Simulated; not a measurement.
CH₅Si (SMILES C[SiH2]), doublet, geometry from GFN2-xTB. Base run: SVWN5/6-31G run with an electronic-structure code.

The input:
Input:
```yaml
crystal:
  periodic: [false, false, false]
  atoms:
    - {symbol: C, position_ang: [-0.00961888, 0.08558394, -1.20792711]}
    - {symbol: Si, position_ang: [0.00693370, 0.02337297, 0.68442733]}
    - {symbol: H, position_ang: [-0.03432110, -0.91899655, -1.62856536]}
    - {symbol: H, position_ang: [-0.87992760, 0.61839322, -1.58117006]}
    - {symbol: H, position_ang: [0.87474746, 0.58217174, -1.59770913]}
    - {symbol: H, position_ang: [-1.21559465, -0.53605201, 1.24797082]}
    - {symbol: H, position_ang: [1.21573735, -0.58624162, 1.22505378]}
basis:
  gaussian:
    orbitals: 6-31G
hamiltonian:
  xc: {name: SVWN5}
magnetization: {spin_polarized: true, initial_magnetization: 1}
```

The base run was repeated with changes; each row names its change, and settings that it needs were set with it.

```
change                                                           ΔE vs base (kcal/mol)  <S^2>
---------------------------------------------------------------  ---------------------  -----
base                                                                             0.000  0.751
charge = 0; multiplicity = 6                                                     400.6  8.752
charge = -1; multiplicity = 1                                                    -1.42  0.000
charge = 1; multiplicity = 3                                                     268.1  2.001
reference = restricted open-shell                                                0.135  0.750
charge = 0; multiplicity = 4                                                     191.1  3.752
charge = 1; multiplicity = 1                                                     183.5  0.000
charge = 2; multiplicity = 2; reference = restricted open-shell                  611.1  0.750
charge = 0; multiplicity = 4; reference = restricted open-shell                  191.4  3.750
charge = 2; multiplicity = 2                                                     610.7  0.753
```

All states are at the same geometry, so the differences are vertical. Another spin state of an ion may lie lower. Anions depend strongly on diffuse functions, and one that lies above the neutral species isn't bound at this level. A row whose <S^2> is well above S(S+1) is a mixture of spin states.
